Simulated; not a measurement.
Reaction (substitution at a C–C bond): `CC(O)C#N` + H₂S → `CC(O)S` + `C#N`

Program: an electronic-structure code. Geometries: PBE0-D4/def2-TZVP. ΔE: electronic, gas phase. CBS: MP2 limit from def2 TZ/QZ plus the TZ coupled-cluster correction, frozen cores. This one scheme is used for every species. Functionals use def2-TZVPP. B3LYP here is the variant with VWN-RPA as its local correlation; programs differ in this. One conformer a species, not always the lowest.

```tsv
level	ΔE (kJ/mol)	difference from CCSD(T)/CBS
revPBE-D4	33.4	1.0
CAM-B3LYP-D4	40.0	7.6
r2SCAN	38.9	6.5
B3LYP	41.3	8.9
LC-ωPBE	40.7	8.3
RPA@PBE/def2-TZVPP	35.1	2.7
HF/def2-SVP	55.6	23.2
MP2/def2-TZVPP	34.9	2.5
CCSD(T)/def2-TZVPP	36.4	4.0
SCS-MP2/def2-QZVPP	33.8	1.4
CCSD(T)/CBS	32.4	0
```

What do rigid-rotor, harmonic-oscillator terms from PBE0-D4/def2-TZVP frequencies (298.15 K, 1 bar) make of the CCSD(T)/CBS value? (Estimate.)

The program gave: ΔZPE = +4.0 kJ/mol, ΔH = +35.5 kJ/mol, ΔS = -5 J/(mol·K), ΔG = +37.0 kJ/mol.

Largest T1 diagnostic among the species: 0.014.

In def2-TZVPP, CCSD(T) changes the Hartree–Fock value by −11.4 kJ/mol (the triples alone add −2.2 kJ/mol) and MP2 changes it by −12.9 kJ/mol. The D4 term adds −3.4 kJ/mol with B3LYP and −1.6 kJ/mol with PBE0; it sums over pairs of atoms, weighted by their polarisabilities, and B3LYP, whose exchange is more repulsive, gets the larger term.

CCSD(T)/CBS has its own doubt, a few kJ/mol and more with outer-core shells, so smaller differences from it don't rank the levels.

Wall times of runs on species here (3 to 10 atoms): revPBE-D4/def2-TZVPP single point (4 runs), 0.15 to 2.8 s each; CAM-B3LYP-D4/def2-TZVPP single point (4 runs), 0.25 to 4.1 s each; CCSD(T)/def2-QZVPP single point (2 runs), 3.6 to 8 s each; PBE0-D4/def2-TZVP vibrational analysis (4 runs), 2.9 s to 3 min each. They ran on 2 threads of Arm Neoverse V1 or Intel Xeon 6975P-C (where recorded). Some hosts were shared, so the times are rough. The program was a development build.
